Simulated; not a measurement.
System: B₁₂P₂ (R-3m, No. 166; cell taken from a computed entry). Method: LDA (plane waves, PAW).

Settings: plane-wave cutoff 520 eV, 8×8×8 k mesh, scalar-relativistic PAW data made under PBE.

Computed at the level's own relaxed cell.

Problem. Give the computed Voigt–Reuss–Hill bulk modulus, Voigt–Reuss–Hill shear modulus (Hill average), Young modulus and Poisson ratio.

Solution. 
- Voigt–Reuss–Hill bulk modulus = 213 GPa
- Voigt–Reuss–Hill shear modulus (Hill average) = 196 GPa
- Young modulus = 450 GPa
- Poisson ratio = 0.148

Note: the relaxation could not lower the start's symmetry, so the cell can be a saddle point above a distorted one.

Elastic constants are with the ions relaxed.

The computed numbers hold no vibrational or temperature effects.

It cost around 21 core-minutes (rough) of CPU time.
